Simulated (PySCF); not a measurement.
**PBE/cc-pVTZ run of SiH4 (silane)**

What is the vertical singlet–triplet gap of SiH4 (silane) at PBE/cc-pVTZ? The job is set up through a Python script.

Program for the calculation: PySCF 2.14.0.

7 further runs of the same task are left out: 7 set aside as unsound or not needed. Runs told in other sessions of the task aren't counted.

### Step 1. The structure to begin with

SiH4: 5 atoms, total charge 0, spin state singlet. As SMILES, `[SiH4]`. The coordinates come from a PBE0-D4/def2-TZVP relaxation.

Bond lengths: Si1–H2 1.485 Å, Si1–H3 1.485 Å, Si1–H4 1.485 Å, Si1–H5 1.485 Å. Angles: H2–Si1–H3 109.5°, H2–Si1–H4 109.5°, H2–Si1–H5 109.5°, H3–Si1–H4 109.5°, H3–Si1–H5 109.5°, H4–Si1–H5 109.5°.

### Step 2. The energy at PBE/cc-pVTZ

input.py reads:

```python
from pyscf import gto, dft

mol = gto.M(
    atom='''
Si   0.000000   0.000000  -0.000100
H    0.967600  -0.688400   0.890900
H   -1.331000   0.044900   0.656000
H   -0.105100  -0.740300  -1.282600
H    0.468500   1.383800  -0.264200
''',
    max_memory=1860,
    basis='cc-pvtz',
    verbose=3,
    charge=0,
)

mf = dft.RKS(mol)
mf.xc = 'pbe'
mf.grids.level = 5
mf.conv_tol = 1e-10
mf.kernel()
if not mf.converged:
    mf = mf.newton().run(mf.mo_coeff, mf.mo_occ)

e_tot = mf.e_tot
print('E = %.10f Eh' % e_tot)
```

On the command line:

```sh
$ OMP_NUM_THREADS=1 python input.py
```

Standard output:

```text
converged SCF energy = -291.722862093863
E = -291.7228620939 Eh
```

Wall time 11 s (1 thread of Arm Neoverse N1, shared host); peak memory 0.42 GiB.

### Step 3. The triplet

input.py reads:

```python
from pyscf import gto, dft

molecule = gto.M(
    atom='''
Si     0.000000     0.000000    -0.000100
H      0.967600    -0.688400     0.890900
H     -1.331000     0.044900     0.656000
H     -0.105100    -0.740300    -1.282600
H      0.468500     1.383800    -0.264200
''',
    basis='cc-pvtz',
    verbose=3,
    spin=2,
    max_memory=1860,
)

mf = dft.UKS(molecule, xc='pbe')
mf.conv_tol = 1e-10
mf.grids.level = 5
mf.kernel()
if not mf.converged:
    mf = mf.newton().run(mf.mo_coeff, mf.mo_occ)

e_final = mf.e_tot
print('Final energy', e_final)
```

On the command line:

```sh
$ OMP_NUM_THREADS=1 python input.py
```

Standard output:

```text
WARN: HOMO -0.0158183043156447 >= LUMO -0.354245995963039

WARN: HOMO -0.0467153990262315 >= LUMO -0.285228691223526

WARN: HOMO -0.0303846319472027 >= LUMO -0.318053234282016

WARN: HOMO -0.0309692422955079 >= LUMO -0.308199108119243

WARN: HOMO -0.0312364697861378 >= LUMO -0.31636060156992

WARN: HOMO -0.0332241121171615 >= LUMO -0.319515797481258

WARN: HOMO -0.0335581590463407 >= LUMO -0.319658574827503

WARN: HOMO -0.0338958123721191 >= LUMO -0.320353338459432

WARN: HOMO -0.0342114738806174 >= LUMO -0.321042495918669

WARN: HOMO -0.0340218585438983 >= LUMO -0.321587519599757

WARN: HOMO -0.0341871959049511 >= LUMO -0.321771945161377

WARN: HOMO -0.03405506265341 >= LUMO -0.321765322203689

WARN: HOMO -0.0341774332061737 >= LUMO -0.321920974344469

WARN: HOMO -0.0341843187851616 >= LUMO -0.321924476027433

WARN: HOMO -0.0341721446894185 >= LUMO -0.321699599690829

WARN: HOMO -0.0341919746646377 >= LUMO -0.321792841921796

WARN: HOMO -0.0341241476297425 >= LUMO -0.321738791317572

WARN: HOMO -0.0343729597154958 >= LUMO -0.322148104471706

WARN: HOMO -0.0339601122126645 >= LUMO -0.321875950018245

WARN: HOMO -0.033772827079666 >= LUMO -0.321800076288363

WARN: HOMO -0.03379910043257 >= LUMO -0.321756896604407

WARN: HOMO -0.0337487848497444 >= LUMO -0.321681802807139

WARN: HOMO -0.0338778596432237 >= LUMO -0.321833728497945

WARN: HOMO -0.0338615849974344 >= LUMO -0.321794848697949

WARN: HOMO -0.0338806256728645 >= LUMO -0.321811113816221

WARN: HOMO -0.0338748257011527 >= LUMO -0.321806853259207

WARN: HOMO -0.0338750652039312 >= LUMO -0.321809496348967

WARN: HOMO -0.0338753837610826 >= LUMO -0.321809762020527

WARN: HOMO -0.033875261413205 >= LUMO -0.321809900976414

WARN: HOMO -0.0338754017311365 >= LUMO -0.321809987685067

WARN: HOMO -0.0338752307796355 >= LUMO -0.321809806332779

converged SCF energy = -291.418494300718  <S^2> = 2.0062327  2S+1 = 3.0041522
Final energy -291.4184943007178
```

It took 51 s on 1 thread of Arm Neoverse N1, shared host; peak memory 0.44 GiB.

### Step 4. Results

Level: PBE/cc-pVTZ.

```
                                        quantity          value
                           singlet: total energy  -291.72286 Eh
                          singlet: dipole moment         0.00 D
                            singlet: HOMO energy       -8.51 eV
                            singlet: LUMO energy        0.31 eV
                          singlet: HOMO–LUMO gap        8.83 eV
                           triplet: total energy  -291.41849 Eh
                          triplet: dipole moment         1.25 D
     triplet: HOMO energy (highest over α and β)       -0.92 eV
                                   triplet: ⟨S²⟩          2.006
vertical energy of the triplet above the singlet       8.282 eV
```

What this shows: At this shape the triplet lies 8.28 eV (191 kcal/mol) above the singlet.
